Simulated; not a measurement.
The gradient vanishes at this geometry of H3P (charge +1), reached from a start meant as [phosphine]+.

```xyz
4

P      0.5123    -0.3425     0.1206
H     -1.3613     0.4317    -0.1671
H      1.7363    -1.1607     0.4088
H     -0.8874     1.0715    -0.3623
```
Charge +1, spin multiplicity 4.

Q: Is this stationary point a minimum or a saddle point for PBE/cc-pVDZ, unrestricted as run? Give the evidence from the Hessian.

A: Minimum. Vibrational wavenumbers (cm⁻¹): 234, 520, 573, 692, 1859, 3600. At this level the state lies 360.6 kJ/mol above the end found at multiplicity 2. At this point <S²> = 3.75.
